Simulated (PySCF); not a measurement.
C5H7N.
Z-matrix (Å and degrees, PBE0-D3(BJ)/def2-SVP geometry), rows numbered from 1:
```
H 
N   1  1.0230
C   2  1.2721  1  110.11
C   3  1.4569  2  121.85  1  -177.83
C   4  1.4967  3  130.18  2   176.16
C   5  1.4863  4   60.35  3  -115.96
C   6  1.4894  4   59.83  5   123.04
H   3  1.1087  2  123.80  1     1.45
H   5  1.0999  4  118.38  6  -109.41
H   5  1.0963  4  116.95  6   107.44
H   6  1.0894  4  127.13  5  -118.41
H   7  1.0995  4  118.72  6   108.86
H   7  1.0946  4  115.46  6  -108.45
```

NICS = −σ at a ghost point: NICS(0) at the centroid of the ring atoms, NICS(1) 1 Å to either side along the normal of their mean plane, zz for the tensor component along that normal. Level: GIAO PBE0/pcSseg-1 (PySCF, non-relativistic, gas phase) on the PBE0-D3(BJ)/def2-SVP geometry, one conformer.

Ring bond lengths (Å), with Mayer bond orders in brackets: C4–C5 1.497 (1.00), C5–C6 1.486 (0.98), C6–C4 1.499 (0.74); C4–C6 1.499 (0.74), C6–C7 1.489 (0.98), C7–C4 1.491 (0.99).

**Question.** What do the NICS probes read (ppm)?

**Answer.** 
```tsv
ring	type	NICS(0)	NICS(1), two faces	NICS(1)zz, two faces	rms pucker (Å)	centre to ring atoms, mean (Å)
C4–C5–C6	3-membered carbocycle; formal bonds all single	-47.1	-12.4 / -8.1	-20.1 / -22.0	0.00	0.86
C4–C6–C7	3-membered carbocycle; formal bonds all single	-48.1	-7.9 / -12.3	-20.7 / -19.7	0.00	0.86
```

**Question.** What can be read from them?

**Answer.** 
- C4–C5–C6: mean NICS(1)zz -21.0 ppm, shielded. C4, C5, C6 have four or more neighbours, so the value isn't read as a sign of a π ring current. NICS(0) lies 37 ppm below the mean NICS(1).
- C4–C6–C7: mean NICS(1)zz -20.2 ppm, shielded. C4, C6, C7 have four or more neighbours; no verdict on aromaticity is drawn. NICS(0) lies 38 ppm below the mean NICS(1).

**Question.** Give the inner angles of the rings and the Hirshfeld charges of the ring atoms.

**Answer.** 
- C4–C5–C6: C4 59.5° (-0.017 e), C5 60.4° (-0.072 e), C6 60.2° (-0.046 e); sum 180.0° against 180° for a flat convex ring.
- C4–C6–C7: C4 59.7° (-0.017 e), C6 59.8° (-0.046 e), C7 60.4° (-0.069 e); sum 180.0° against 180° for a flat convex ring.

**Question.** What are the shieldings of the ring atoms and their hydrogens in the same run (means over atoms taken as equivalent)?

**Answer.** 
| atoms | environment | σ isotropic (ppm) | principal values of the symmetric part, first atom (ppm) |
| --- | --- | --- | --- |
| C4 | sp3 carbon at a ring junction | 167.7 | 133.3, 163.6, 206.1 |
| C5 (×2) | three-membered-ring carbon | 149.9 | 134.3, 145.2, 164.5 |
| C6 | sp3 carbon at a ring junction | 168.4 | 142.0, 176.5, 186.6 |
| H9 (×2) | methylene hydrogen | 30.24 | 24.6, 27.1, 38.5 |
| H10 (×2) | methylene hydrogen | 29.24 | 24.6, 25.5, 38.5 |
| H11 | methine hydrogen | 29.66 | 24.1, 26.8, 38.1 |

**Question.** How do the values depend on the level or the medium?

**Answer.** 
```tsv
level	NICS(0), C4–C5–C6	mean NICS(1)zz, C4–C5–C6	NICS(0), C4–C6–C7	mean NICS(1)zz, C4–C6–C7
PBE0/pcSseg-1, gas	-47.1	-21.0	-48.1	-20.2
mPW1PW91/pcSseg-2, gas	-47.9	-21.3	-48.9	-20.6
```

The geometry is the same throughout.

The run took 13 s wall (with the writing of density and orbital grids) on an Arm Neoverse V2 with one thread, on a shared host. This is the whole shielding run at PBE0/pcSseg-1, SCF included.
